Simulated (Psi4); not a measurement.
**[HSO2]− (SMILES O=[SH][O-]), step by step**

Aim: a geometry optimisation (BP86/def2-TZVP), then the harmonic vibrations of [HSO2]−. The job is set up through an ASE script.

The calculation is run with Psi4 1.11.

**1. The system as given**

[HSO2]−: 4 atoms, total charge -1, spin state singlet. SMILES: `O=[SH][O-]`. The shape is that of a GFN2-xTB optimisation. The run starts from this shape.

Bond lengths: O1–S2 1.485 Å, S2–O3 1.486 Å, S2–H4 1.617 Å. Angles: O1–S2–O3 112.7°, O1–S2–H4 101.0°, O3–S2–H4 101.0°.

**2. A structure relaxation at BP86/def2-TZVP (density fitting) (run 1)**

File ho2s_ase.py:

```python
import numpy as np
from ase.calculators.psi4 import Psi4
from ase import Atoms
from ase.optimize import BFGSLineSearch

mol = Atoms(['O', 'S', 'O', 'H'], positions=[
    [-1.198220, 0.078790, 0.730410],
    [-0.199070, -0.294820, -0.302710],
    [1.007500, -0.941190, 0.274450],
    [0.389790, 1.157220, -0.702150],
])
calc = Psi4(atoms=mol, method='bp86', basis='def2-TZVP', memory='1600MB', num_threads=1, charge=-1, multiplicity=1, label='psi4-calc')
mol.calc = calc

opt = BFGSLineSearch(mol)
done = opt.run(fmax=0.05, steps=40)
print('converged:', done)
for s, p in zip(mol.symbols, mol.positions):
    print(f'{s:2s} {p[0]:12.6f} {p[1]:12.6f} {p[2]:12.6f}')
```

On the command line:

```bash
$ python ho2s_ase.py
```

psi4-calc.dat:

```text
[...]
  Running in c1 symmetry.
[...]
  Nuclear repulsion =  111.829548755437685
[...]
  Multiplicity = 1
[...]
  Nalpha       = 17
  Nbeta        = 17
[...]
    Number of basis functions: 105
[...]
   @DF-RKS iter   1:  -548.93930131132174    2.29510e-01   1.06418e-02 DIIS/ADIIS
[...]
   @DF-RKS iter  13:  -549.38902575512282   -1.13687e-12   1.06835e-09 DIIS
[...]
    Orbital Energies [Eh]
    ---------------------
    Doubly Occupied:
       1A    -87.978510     2A    -18.509264     3A    -18.509236
       4A     -7.538327     5A     -5.559662     6A     -5.558646
       7A     -5.552394     8A     -0.727107     9A     -0.639661
      10A     -0.339791    11A     -0.194256    12A     -0.152388
      13A     -0.143703    14A     -0.038006    15A     -0.032227
      16A     -0.018067    17A      0.040384
[...]
  @DF-RKS Final Energy:  -549.38902575512282
   => Energetics <=
    Nuclear Repulsion Energy =            111.8295487554376848
    One-Electron Energy =                -988.5147926664780016
    Two-Electron Energy =                 370.8648534603407256
    DFT Exchange-Correlation Energy =     -43.5686353044232249
    Empirical Dispersion Energy =           0.0000000000000000
    VV10 Nonlocal Energy =                  0.0000000000000000
    Total Energy =                       -549.3890257551228160
[...]
 Multipole Moments:
 ------------------------------------------------------------------------------------
     Multipole            Electronic (a.u.)      Nuclear  (a.u.)        Total (a.u.)
 ------------------------------------------------------------------------------------
 L = 1.  Multiply by 2.5417464519 to convert [e a0] to [Debye]
 Dipole X            :         -0.5597631            0.4584076           -0.1013555
 Dipole Y            :         -1.2318682            1.2996234            0.0677552
 Dipole Z            :          0.0495972           -0.6891624           -0.6395652
 Magnitude           :                                                    0.6510817
[...]
  -Total Gradient:
     Atom            X                  Y                   Z
    ------   -----------------  -----------------  -----------------
       1       -0.000039148339    -0.000178559602    -0.000230118310
       2        0.000064525382     0.000205184523     0.000417059700
       3       -0.000083564048    -0.000163976216    -0.000153616326
       4       -0.000026011888    -0.000002455666    -0.000128560749
[...]
```

The script printed:

```text
Step[ FC]     Time          Energy          fmax
BFGSLineSearch:    0[  0] hh:mm:ss   -14949.536631       1.7041
BFGSLineSearch:    1[  2] hh:mm:ss   -14949.588515       0.8051
BFGSLineSearch:    2[  4] hh:mm:ss   -14949.617059       0.3604
BFGSLineSearch:    3[  5] hh:mm:ss   -14949.635562       0.2706
BFGSLineSearch:    4[  7] hh:mm:ss   -14949.636298       0.1472
BFGSLineSearch:    5[  9] hh:mm:ss   -14949.636857       0.0241
converged: True
O     -1.221136     0.118153     0.724945
S     -0.186500    -0.258931    -0.322629
O      1.048123    -0.931073     0.255727
H      0.361410     1.074948    -0.655801
```

Wall time 55 s (1 thread of Intel Xeon 6975P-C (Granite Rapids), shared host); peak memory 0.74 GiB.

The path in brief:

```csv
step,energy from the first frame kept (eV),largest force (eV/Å)
0,0.0000,1.7041
1,0.9841,6.1528
2,-0.0519,0.8051
3,-0.0252,1.8777
4,-0.0804,0.3604
5,-0.0989,0.2706
6,-0.0703,1.8053
7,-0.0997,0.1472
8,-0.0997,0.1275
9,-0.1002,0.0241
```

After the run. Bond lengths: O1–S2 1.520 Å, S2–O3 1.520 Å, S2–H4 1.480 Å. Angles: O1–S2–O3 113.6°, O1–S2–H4 100.6°, O3–S2–H4 100.6°.

**3. The harmonic vibrations at BP86/def2-TZVP (density fitting) (run 2)**

File ho2s.sdf:

```

     RDKit          3D

  4  3  0  0  0  0  0  0  0  0999 V2000
   -1.2312    0.0896    0.7400 O   0  0  0  0  0  0  0  0  0  0  0  0
   -0.1966   -0.2875   -0.3076 S   0  0  0  0  0  0  0  0  0  0  0  0
    1.0380   -0.9596    0.2708 O   0  0  0  0  0  0  0  0  0  0  0  0
    0.3513    1.0464   -0.6408 H   0  0  0  0  0  0  0  0  0  0  0  0
  2  1  1  0
  3  2  1  0
  4  2  1  0
M  CHG  3   1  -1   2   1   3  -1
M  END
$$$$
```

File run_ase.py:

```python
import numpy as np
from ase.calculators.psi4 import Psi4
from ase.io import read
from ase.vibrations import Vibrations

atoms = read('ho2s.sdf')
calc = Psi4(atoms=atoms, method='bp86', basis='def2-TZVP', memory='1600MB', num_threads=1, charge=-1, multiplicity=1, label='ho2s')
atoms.calc = calc

vib = Vibrations(atoms, delta=0.01)
vib.run()
vib.summary()
```

On the command line:

```bash
$ python run_ase.py
```

ho2s.dat:

```text
[...]
  Running in c1 symmetry.
[...]
  Nuclear repulsion =  111.846961190569857
[...]
  Multiplicity = 1
[...]
  Nalpha       = 17
  Nbeta        = 17
[...]
    Number of basis functions: 105
[...]
   @DF-RKS iter   1:  -548.93924086755749    2.30521e-01   1.06435e-02 DIIS/ADIIS
[...]
   @DF-RKS iter  13:  -549.38902266997979   -1.59162e-12   1.06382e-09 DIIS
[...]
    Orbital Energies [Eh]
    ---------------------
    Doubly Occupied:
       1A    -87.978422     2A    -18.509021     3A    -18.508935
       4A     -7.538245     5A     -5.559579     6A     -5.558561
       7A     -5.552320     8A     -0.726986     9A     -0.639476
      10A     -0.339779    11A     -0.194363    12A     -0.152217
      13A     -0.143639    14A     -0.037687    15A     -0.032056
      16A     -0.017882    17A      0.040381
[...]
  @DF-RKS Final Energy:  -549.38902266997979
   => Energetics <=
    Nuclear Repulsion Energy =            111.8469611905698571
    One-Electron Energy =                -988.5532600036677877
    Two-Electron Energy =                 370.8866514173720361
    DFT Exchange-Correlation Energy =     -43.5693752742539147
    Empirical Dispersion Energy =           0.0000000000000000
    VV10 Nonlocal Energy =                  0.0000000000000000
    Total Energy =                       -549.3890226699797950
[...]
 Multipole Moments:
 ------------------------------------------------------------------------------------
     Multipole            Electronic (a.u.)      Nuclear  (a.u.)        Total (a.u.)
 ------------------------------------------------------------------------------------
 L = 1.  Multiply by 2.5417464519 to convert [e a0] to [Debye]
 Dipole X            :         -0.5584052            0.4583952           -0.1000100
 Dipole Y            :         -1.2289875            1.2996295            0.0706421
 Dipole Z            :          0.0370888           -0.6799813           -0.6428926
 Magnitude           :                                                    0.6544488
[...]
  -Total Gradient:
     Atom            X                  Y                   Z
    ------   -----------------  -----------------  -----------------
       1        0.000347944667     0.000212481876    -0.000277340112
       2       -0.000244977904    -0.000422671073    -0.000171241865
       3       -0.000065485413     0.000246395659    -0.000086476410
       4       -0.000118624785    -0.000170041233     0.000440564758
[...]
```

On the terminal:

```text
---------------------
  #    meV     cm^-1
---------------------
  0    2.1i     16.7i
  1    1.5i     12.3i
  2    0.8i      6.2i
  3    0.1i      0.6i
  4    0.3       2.4
  5    0.4       2.9
  6   54.4     438.6
  7  117.7     949.6
  8  120.2     969.2
  9  120.8     974.0
 10  131.9    1064.0
 11  202.0    1629.2
---------------------
Zero-point energy: 0.374 eV
```

It took 82 s on 1 thread of Intel Xeon 6975P-C (Granite Rapids), shared host; peak memory 0.82 GiB.

**4. Summary of results**

| quantity | value |
| --- | --- |
| run 1, BP86/def2-TZVP: total energy at the end | -549.38903 Eh |
| run 1, BP86/def2-TZVP: HOMO energy | 1.10 eV |
| run 1, BP86/def2-TZVP: LUMO energy | 5.01 eV |
| run 1, BP86/def2-TZVP: HOMO–LUMO gap (to an unbound level, set by the basis) | 3.91 eV |

In words: The HOMO (run 1, BP86/def2-TZVP) lies at positive energy, 1.10 eV, as semi-local functionals often give for anions; only total energies tell whether the electron is bound. The HOMO (run 2, BP86/def2-TZVP) lies at positive energy, 1.10 eV, as semi-local functionals often give for anions; only total energies tell whether the electron is bound.
